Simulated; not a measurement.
Input (CCSD(T,full)/cc-pwCVTZ): A basis named .json is the Basis Set Exchange file of that set.

Input:
```yaml
crystal:
  periodic: [false, false, false]
  atoms:
    - {symbol: C, position_ang: [-0.15695778, 0.14380206, -0.00182283]}
    - {symbol: O, position_ang: [0.16307591, 1.35350479, 0.03373055]}
    - {symbol: O, position_ang: [-1.29844570, -0.37101053, -0.03666319]}
    - {symbol: C, position_ang: [1.02325564, -0.88112702, 0.00259799]}
    - {symbol: H, position_ang: [1.99411815, -0.38119220, -0.01032534]}
    - {symbol: H, position_ang: [0.95217891, -1.51222557, 0.89410494]}
    - {symbol: H, position_ang: [0.93887411, -1.54258662, -0.86496950]}
basis:
  gaussian:
    orbitals: cc-pwCVTZ.json
total_charge: -1
magnetization: {spin_polarized: false}
correlation: {method: ccsd_t, frozen_orbitals: {C: 0, H: 0, O: 0}}
```

End of the output:

```
mean field -6185.69878729 eV, -227.3202376157 hartree, gradient 5.9e-6 eV, S^2 0.000000; 0 other end points of the search recorded, 0 dependent functions left out
reference -6185.69878729 eV, -227.3202376157 hartree; 16, 16 occupied and 198, 198 virtual orbitals, 1267 factors
second order -27.71799140 eV of doubles, -0.00000000 eV of singles
coupled cluster: 3.70 GiB planned
cycle   1  -27.33655795 eV  change    3.8e-1 eV  update   1.2e-1
cycle   2  -27.96877746 eV  change   -6.3e-1 eV  update   3.9e-2
cycle   3  -28.12142494 eV  change   -1.5e-1 eV  update   1.9e-2
cycle   4  -28.09675643 eV  change    2.5e-2 eV  update   5.1e-3
cycle   5  -28.09414482 eV  change    2.6e-3 eV  update   2.3e-3
cycle   6  -28.09539694 eV  change   -1.3e-3 eV  update   7.6e-4
cycle   7  -28.09512472 eV  change    2.7e-4 eV  update   2.3e-4
cycle   8  -28.09498355 eV  change    1.4e-4 eV  update   7.3e-5
cycle   9  -28.09498772 eV  change   -4.2e-6 eV  update   2.5e-5
perturbative correction -1.04297493 eV, -0.0383286216 hartree
Total energy: -6214.83674994 eV, -228.3910379927 hartree
```
